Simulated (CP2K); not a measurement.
# CH4B (SMILES [BH]C): GFN2-xTB

What is the vertical ionisation energy of CH4B at GFN2-xTB? 

The calculation is run with CP2K 2026.2.

1 further run of the same task is left out (set aside as unsound or not needed).

### 1 The system as given

CH4B: 6 atoms, total charge 0, spin state doublet. As SMILES, `[BH]C`. The coordinates come from a GFN2-xTB relaxation.

Bond lengths: B1–C2 1.553 Å, B1–H3 1.166 Å, C2–H4 1.090 Å, C2–H5 1.093 Å, C2–H6 1.093 Å. Angles: B1–C2–H4 116.5°, B1–C2–H5 109.3°, B1–C2–H6 110.2°, C2–B1–H3 125.0°, H4–C2–H5 107.0°, H4–C2–H6 107.1°, H5–C2–H6 106.1°.

### 2 Energy and gradient at GFN2-xTB

molecule.xyz

```xyz
6

B      0.276430    -1.090010     0.198190
C     -0.277840     0.302350    -0.208390
H      1.183960    -1.267670     0.908810
H     -1.157590     0.307270    -0.852640
H      0.502750     0.863630    -0.728740
H     -0.527710     0.884430     0.682780
```

mol.inp

```
&GLOBAL
  PROJECT mol
  RUN_TYPE ENERGY_FORCE
  PRINT_LEVEL MEDIUM
&END GLOBAL

&FORCE_EVAL
  METHOD QS
  &DFT
    CHARGE 0
    MULTIPLICITY 2
    SPIN_POLARIZED T
    &QS
      METHOD XTB
      EPS_DEFAULT 1.0E-10
      &XTB
        GFN_TYPE TBLITE
        &TBLITE
          METHOD GFN2
        &END TBLITE
        CHECK_ATOMIC_CHARGES F
      &END XTB
    &END QS
    &POISSON
      PERIODIC NONE
      POISSON_SOLVER ANALYTIC
    &END POISSON
    ! self-consistent field
    &SCF
      SCF_GUESS ATOMIC
      EPS_SCF 1.0E-07
      MAX_SCF 150
      ADDED_MOS 4
      &DIAGONALIZATION
        ALGORITHM STANDARD
      &END DIAGONALIZATION
      &MIXING
        METHOD DIRECT_P_MIXING
        ALPHA 0.4
      &END MIXING
      &SMEAR ON
        METHOD FERMI_DIRAC
        ELECTRONIC_TEMPERATURE [K] 300
      &END SMEAR
    &END SCF
    ! extra output
    &PRINT
      &MOMENTS
        PERIODIC F
        REFERENCE COM
        MAX_MOMENT 1
      &END MOMENTS
      &MO ON
        ENERGIES T
        OCCUPATION_NUMBERS T
        NDIGITS 6
        &EACH
          QS_SCF 0
        &END EACH
        ADD_LAST NUMERIC
      &END MO
      &HIRSHFELD OFF
      &END HIRSHFELD
    &END PRINT
  &END DFT
  &SUBSYS
    &CELL
      ABC [angstrom] 14.3 14.2 13.8
      PERIODIC NONE
    &END CELL
    &TOPOLOGY
      COORD_FILE_NAME molecule.xyz
      COORD_FILE_FORMAT XYZ
      &CENTER_COORDINATES
      &END CENTER_COORDINATES
    &END TOPOLOGY
  &END SUBSYS
  ! extra output
  &PRINT
    &FORCES ON
    &END FORCES
  &END PRINT
&END FORCE_EVAL
```

On the command line:

```bash
OMP_NUM_THREADS=1 cp2k.psmp mol.inp > mol.out
```

Log (excerpt; [...] marks lines left out):

```text
CP2K| version string:                                       CP2K version 2026.2
[...]
 GLOBAL| Method name                                                        CP2K
[...]
 GLOBAL| Run type                                                   ENERGY_FORCE
[...]
                             - Atoms:                                          6
[...]
                             - Spherical basis functions:                     12
[...]
 Number of electrons:                                                          6
[...]
  *** SCF run converged in    14 steps ***
[...]
  Fermi energy:                                                -0.27456793109422
[...]
 TB_DIPOLE| Moment [Debye]         -0.30238024      -0.12679514      -0.26126248
 TB_DIPOLE| Derivative [a.u.]       0.00000000       0.00000000       0.00000000
[...]
 ENERGY| Total FORCE_EVAL ( QS ) energy [hartree]             -5.304370174263126
 FORCES| Atomic forces [hartree/bohr]
 FORCES|   Atom     x               y               z               |f|
 FORCES|      1  1.57442123E-04 -1.74160596E-03  6.95054342E-05   1.75008867E-03
 FORCES|      2 -6.49708519E-04  1.41116762E-03 -2.56574733E-04   1.57459385E-03
 FORCES|      3  8.79903327E-05  2.21915745E-04  8.14723060E-05   2.52243203E-04
 FORCES|      4  2.27381787E-04 -2.84346152E-04  1.45120928E-04   3.91937871E-04
 FORCES|      5 -2.69714738E-04  2.34136981E-04  4.99144867E-04   6.13768494E-04
 FORCES|      6  4.46609015E-04  1.58731769E-04 -5.38668802E-04   7.17509209E-04
 FORCES| Sum     3.91396984E-17 -4.08744219E-17  1.17093835E-17
 FORCES| Total atomic force                                       5.77905184E-17
[...]
```

Wall time 0.42 s (1 thread of Arm Neoverse N1, shared host); peak memory 0.14 GiB.

### 3 The singlet cation at the same level

molecule.xyz is that of step 2.

run.inp

```
&GLOBAL
  PROJECT_NAME run
  RUN_TYPE ENERGY_FORCE
  PRINT_LEVEL MEDIUM
&END GLOBAL

&FORCE_EVAL
  METHOD Quickstep
  &DFT
    CHARGE 1
    &QS
      METHOD XTB
      EPS_DEFAULT 1.0E-10
      &XTB
        GFN_TYPE TBLITE
        &TBLITE
          METHOD GFN2
        &END TBLITE
        CHECK_ATOMIC_CHARGES F
      &END XTB
    &END QS
    ! cluster boundary conditions
    &POISSON
      PERIODIC NONE
      POISSON_SOLVER ANALYTIC
    &END POISSON
    &SCF
      SCF_GUESS ATOMIC
      EPS_SCF 1.0E-07
      MAX_SCF 150
      ADDED_MOS 4
      &DIAGONALIZATION
        ALGORITHM STANDARD
      &END DIAGONALIZATION
      &MIXING
        METHOD DIRECT_P_MIXING
        ALPHA 0.4
      &END MIXING
      &SMEAR ON
        METHOD FERMI_DIRAC
        ELECTRONIC_TEMPERATURE [K] 300
      &END SMEAR
    &END SCF
    ! extra output
    &PRINT
      &MOMENTS
        PERIODIC F
        REFERENCE COM
        MAX_MOMENT 1
      &END MOMENTS
      &MO ON
        ENERGIES T
        OCCUPATION_NUMBERS T
        NDIGITS 6
        &EACH
          QS_SCF 0
        &END EACH
        ADD_LAST NUMERIC
      &END MO
      &HIRSHFELD OFF
      &END HIRSHFELD
    &END PRINT
  &END DFT
  &SUBSYS
    &CELL
      ABC 14.3 14.2 13.8
      PERIODIC NONE
    &END CELL
    &TOPOLOGY
      COORD_FILE_NAME molecule.xyz
      COORD_FILE_FORMAT XYZ
      &CENTER_COORDINATES
      &END CENTER_COORDINATES
    &END TOPOLOGY
  &END SUBSYS
  &PRINT
    &FORCES ON
    &END FORCES
  &END PRINT
&END FORCE_EVAL
```

On the command line:

```bash
OMP_NUM_THREADS=1 cp2k.psmp -i run.inp > run.out 2>&1
```

Log (excerpt; [...] marks lines left out):

```text
CP2K| version string:                                       CP2K version 2026.2
[...]
 GLOBAL| Method name                                                        CP2K
[...]
 GLOBAL| Run type                                                   ENERGY_FORCE
[...]
                             - Atoms:                                          6
[...]
                             - Spherical basis functions:                     12
[...]
 Number of electrons:                                                         10
[...]
  *** SCF run converged in    21 steps ***
[...]
  Fermi energy:                                                -0.63519145138956
[...]
 TB_DIPOLE| Moment [Debye]          0.40067272       0.30066509       0.29602677
 TB_DIPOLE| Derivative [a.u.]       0.00000000       0.00000000       0.00000000
[...]
 ENERGY| Total FORCE_EVAL ( QS ) energy [hartree]             -4.854349487506773
 FORCES| Atomic forces [hartree/bohr]
 FORCES|   Atom     x               y               z               |f|
 FORCES|      1 -1.99507094E-04  7.41462991E-02  1.89281000E-03   7.41707234E-02
 FORCES|      2  8.74692119E-03 -5.78027013E-02  5.62772082E-03   5.87310153E-02
 FORCES|      3 -5.77967188E-03 -2.02535959E-02 -5.07112990E-03   2.16640050E-02
 FORCES|      4 -3.72345788E-03  2.65769391E-03 -2.76825525E-03   5.34702839E-03
 FORCES|      5  3.43841207E-03  9.50165577E-04 -4.01069434E-03   5.36760294E-03
 FORCES|      6 -2.48269642E-03  3.02138663E-04  4.32954868E-03   5.00000611E-03
 FORCES| Sum    -1.00613962E-16 -1.97595846E-16 -4.94396191E-17
 FORCES| Total atomic force                                       2.27181785E-16
[...]
```

Wall time 0.42 s (1 thread of Arm Neoverse N1, shared host); peak memory 0.14 GiB.

### 4 Results

At GFN2-xTB:

```
                                               quantity        value
                             doublet CH4B: total energy  -5.30437 Eh
doublet CH4B: dipole moment (from atomic charges alone)       0.42 D
       doublet CH4B: HOMO energy (highest over α and β)     -7.97 eV
        doublet CH4B: LUMO energy (lowest over α and β)     -6.97 eV
                 doublet CH4B: largest force on an atom   0.090 eV/Å
                           singlet cation: total energy  -4.85435 Eh
                            singlet cation: HOMO energy    -19.48 eV
                            singlet cation: LUMO energy    -16.37 eV
                          singlet cation: HOMO–LUMO gap      3.10 eV
               singlet cation: largest force on an atom   3.814 eV/Å
     vertical ionisation energy (to the singlet cation)    12.246 eV
```

In words: Removing an electron at fixed nuclei costs 12.25 eV (282 kcal/mol). Only the singlet of the ionised species was computed; a triplet could lie lower. No empirical shift is applied, and without it xTB methods put this difference several eV too high. The dipole (doublet CH4B) comes from point charges on the atoms alone, without atomic dipoles, so it is partial.
